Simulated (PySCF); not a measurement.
Species: C₅H₅O (doublet state).
Structure used (GFN2-xTB), in Å, numbered top down from 1:
```xyz
11
C5H5O angstrom
C      1.7253    0.2970    0.9808
C      1.0642   -0.6142    0.3495
C     -0.0866   -0.9271   -0.4653
C     -0.8735    0.3532   -0.7908
C     -1.9809    0.6369   -0.1907
O     -3.0017    0.8158    0.3495
H      2.6379    0.0712    1.5139
H      1.4269    1.3448    1.0378
H      0.2298   -1.3862   -1.4061
H     -0.7360   -1.6312    0.0596
H     -0.4000    1.0425   -1.4642
```

The hyperfine couplings belong to this conformer and change with its torsions.

The species is `C=[C]CC=C=O` [radical].

The calculation used UKS B3LYP, pcH-1 on C H O, non-relativistic, mean-field spin-orbit, GIAO in PySCF. The structure is a single GFN2-xTB conformer in the gas phase; no vibrational or solvent corrections. Couplings are sensitive to structure, and on GFN2-xTB geometries they can be far from those on DFT ones. No stability test was run, so a lower SCF solution isn't excluded.

Question: Predict the first-order ENDOR lines of H8, H7, H9/H10 and H11 under fast tumbling at B = 345.8 mT (X band).

Answer: For S = 1/2 in fast tumbling each set of equivalent nuclei gives two lines, ν± = |νn ± a/2| to first order, with νn = g_N μN B/h and μN/h = 7.62259 MHz/T.

```csv
nuclei,isotope,g_N,νn (MHz),a_iso (MHz),lower line (MHz),upper line (MHz)
H8,1H,5.5857,14.72,174.52,72.54,101.98
H7,1H,5.5857,14.72,121.42,45.98,75.43
H9/H10,1H,5.5857,14.72,21.16,4.14,25.30
H11,1H,5.5857,14.72,-5.80,11.83,17.62
```

Question: Which pairs are centred on the nuclear Larmor frequency, and which on half the coupling?

Answer: Centred on νn, since |a| < 2νn: H9/H10 and H11. Centred on |a|/2 and split by 2νn: H8 and H7.

Means are taken over nuclei equivalent by connectivity, which assumes that they swap fast.

Time: 26 s wall (grids of density and orbitals included); peak memory 0.78 GiB. Hardware: AMD EPYC 7B13, one thread, shared host with 96 logical CPUs at a one-minute load of 22.
